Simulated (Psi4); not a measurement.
**[CF3]+ (SMILES F[C+](F)F) at r2SCAN/6-311+G(d,p) (sweep point 3)**

What is the vertical ionisation energy of [CF3]+ at r2SCAN/6-311+G** (sweep point 3)? 

Program for the calculation: Psi4 1.11.

4 further runs of the same task are left out: 4 set aside as unsound or not needed.

## 1. The system as given

[CF3]+ has 4 atoms, charge +1, and is taken as a singlet. As SMILES, `F[C+](F)F`. The coordinates come from a PBE0-D4/def2-TZVP relaxation.

Bond lengths: F1–C2 1.230 Å, C2–F3 1.230 Å, C2–F4 1.230 Å. Angles: F1–C2–F3 120.0°, F1–C2–F4 120.0°, F3–C2–F4 120.0°.

## 2. The energy at r2SCAN/6-311+G(d,p) (sweep point 3)

The input, job.in:

```
memory 1.6 GB

molecule m {
  1 1
  F      1.32016267    -0.21656261     1.89993065
  C      0.00000000     0.00000000     0.00000000
  F     -1.15178807    -1.83945941    -0.83034566
  F     -0.16818563     2.05602202    -1.06958499
  units au
  symmetry c1
}

set basis 6-311+G**
set puream true
set scf_type pk
set dft_radial_points 35
set dft_spherical_points 110

e, wfn = energy("r2scan", return_wfn=True)
print_variables()
```

Launch:

```sh
$ psi4 -i job.in -o job.out -n 1
```

job.out:

```text
[...]
  Running in c1 symmetry.
[...]
  Nuclear repulsion =  130.092792062565593
[...]
  Multiplicity = 1
[...]
  Nalpha       = 16
  Nbeta        = 16
[...]
    Number of basis functions: 88
[...]
   @RKS iter   1:  -337.15366950259875    5.08882e-01   4.37151e-03 DIIS/ADIIS
[...]
   @RKS iter   8:  -337.19362309305120   -5.95890e-09   3.84908e-08 DIIS
[...]
    Orbital Energies [Eh]
    ---------------------
    Doubly Occupied:
       1A    -24.916201     2A    -24.916193     3A    -24.916116
       4A    -10.703958     5A     -1.705638     6A     -1.615300
       7A     -1.615263     8A     -1.019560     9A     -0.951995
      10A     -0.951964    11A     -0.915150    12A     -0.796447
      13A     -0.796434    14A     -0.784903    15A     -0.784887
      16A     -0.740207
[...]
  @RKS Final Energy:  -337.19362309305120
   => Energetics <=
    Nuclear Repulsion Energy =            130.0927920625655929
    One-Electron Energy =                -714.8273562880849568
    Two-Electron Energy =                 283.8919669751433048
    DFT Exchange-Correlation Energy =     -36.3510258426751918
    Empirical Dispersion Energy =           0.0000000000000000
    VV10 Nonlocal Energy =                  0.0000000000000000
    Total Energy =                       -337.1936230930512011
[...]
 Multipole Moments:
 ------------------------------------------------------------------------------------
     Multipole            Electronic (a.u.)      Nuclear  (a.u.)        Total (a.u.)
 ------------------------------------------------------------------------------------
 L = 1.  Multiply by 2.5417464519 to convert [e a0] to [Debye]
 Dipole X            :         -0.0000487           -0.0000164           -0.0000651
 Dipole Y            :         -0.0002249            0.0000000           -0.0002249
 Dipole Z            :          0.0000704            0.0000000            0.0000704
 Magnitude           :                                                    0.0002445
[...]
```

Wall time 5.7 s (1 thread of Intel Xeon Platinum 8259CL at 2.50GHz (Skylake/Cascade Lake), shared host); peak memory 0.4 GiB.

## 3. Doublet [CF3]2+

The input, calc.dat:

```
memory 1.6 GB

molecule {
  2 2
  F      1.32016267    -0.21656261     1.89993065
  C      0.00000000     0.00000000     0.00000000
  F     -1.15178807    -1.83945941    -0.83034566
  F     -0.16818563     2.05602202    -1.06958499
  units au
  symmetry c1
}

set globals {
  reference uks
  puream true
  scf_type pk
  dft_radial_points 35
  dft_spherical_points 110
  maxiter 150
}

E, wfn = energy('r2scan/6-311+G**', return_wfn=True)
print_variables()
```

Launch:

```sh
$ psi4 calc.dat calc.out -n 1
```

calc.out:

```text
[...]
  Running in c1 symmetry.
[...]
  Nuclear repulsion =  130.092792062565593
[...]
  Multiplicity = 2
[...]
  Nalpha       = 16
  Nbeta        = 15
[...]
    Number of basis functions: 88
[...]
   @UKS iter   1:  -336.24187179082952    1.42068e+00   3.36135e-03 DIIS/ADIIS
[...]
   @UKS iter  10:  -336.28368560368790   -1.10974e-08   5.26439e-07 DIIS
[...]
   @S^2 Observed:                7.539928485E-01
[...]
    Orbital Energies [Eh]
    ---------------------
    Alpha Occupied:
       1A    -25.337244     2A    -25.337211     3A    -25.337117
       4A    -11.076348     5A     -2.092597     6A     -2.006969
       7A     -2.006917     8A     -1.386009     9A     -1.326862
      10A     -1.326822    11A     -1.274368    12A     -1.195343
      13A     -1.195322    14A     -1.156214    15A     -1.156164
      16A     -1.153121
    Alpha Virtual:
      17A     -0.776646    18A     -0.599984    19A     -0.407115
      20A     -0.406996    21A     -0.343116    22A     -0.304079
      23A     -0.283315    24A     -0.283199    25A     -0.167802
[...]
  @UKS Final Energy:  -336.28368560368790
   => Energetics <=
    Nuclear Repulsion Energy =            130.0927920625655929
    One-Electron Energy =                -702.3418285918744459
    Two-Electron Energy =                 271.7768241153631834
    DFT Exchange-Correlation Energy =     -35.8114731897422658
    Empirical Dispersion Energy =           0.0000000000000000
    VV10 Nonlocal Energy =                  0.0000000000000000
    Total Energy =                       -336.2836856036878999
[...]
 Multipole Moments:
 ------------------------------------------------------------------------------------
     Multipole            Electronic (a.u.)      Nuclear  (a.u.)        Total (a.u.)
 ------------------------------------------------------------------------------------
 L = 1.  Multiply by 2.5417464519 to convert [e a0] to [Debye]
 Dipole X            :          0.0000793           -0.0000164            0.0000629
 Dipole Y            :         -0.0003681            0.0000000           -0.0003681
 Dipole Z            :          0.0003049            0.0000000            0.0003049
 Magnitude           :                                                    0.0004821
[...]
```

Wall time 7.8 s (1 thread of Intel Xeon Platinum 8259CL at 2.50GHz (Skylake/Cascade Lake), shared host); peak memory 0.4 GiB.

## 4. Outcome

At r2SCAN/6-311+G** (sweep point 3):

| quantity | value |
| --- | --- |
| singlet [CF3]+: total energy | -337.19362 Eh |
| singlet [CF3]+: HOMO energy | -20.14 eV |
| singlet [CF3]+: LUMO energy | -11.50 eV |
| singlet [CF3]+: HOMO–LUMO gap | 8.64 eV |
| doublet [CF3]2+: total energy | -336.28369 Eh |
| doublet [CF3]2+: HOMO energy (highest over α and β) | -31.03 eV |
| doublet [CF3]2+: LUMO energy (lowest over α and β) | -29.37 eV |
| doublet [CF3]2+: ⟨S²⟩ | 0.754 |
| vertical ionisation energy (to the doublet dication) | 24.761 eV |

**Reading.** The vertical ionisation energy comes to 24.76 eV (2389 kJ/mol). The negative HOMO energy of the first species, 20.14 eV, lies 4.62 eV below that difference.
